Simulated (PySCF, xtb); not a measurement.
One start, two levels: AlH3 (intended: SMILES [AlH3]), every atom displaced at random, sigma 0.30 A.

```xyz
4

Al     0.3579    -0.1548    -0.1259
H      0.8651     1.2963     0.3029
H     -1.6516    -0.3002     0.7350
H      0.4286    -0.8413    -0.9119
```
Charge 0, spin multiplicity 1.

With GFN2-xTB (xtb 6.7.1) the first stationary point (minimum) lies 6.35 eV below the start; the intended bonds are there; point group D3h.

Q: What does PBE-D3(BJ)/def2-SVP, restricted, density fitting (PySCF) give from the same start?

A: The same connectivity: the first stationary point (minimum) lies 5.75 eV below the start; the intended bonds are there; point group D3h.
Bond lengths (Å): Al1–H2 1.601, Al1–H3 1.601, Al1–H4 1.601; angles (°): H2–Al1–H3 120.0, H2–Al1–H4 120.0, H3–Al1–H4 120.0.  Bonds are judged by distance (1.2 times the sum of covalent radii, 1.32 for bridging hydrogen, 1.5 where pieces are held stiffly; atoms across a flat four-ring of two O, N, S or halogen bridges, and doubly bridged s-block atoms, are not joined).
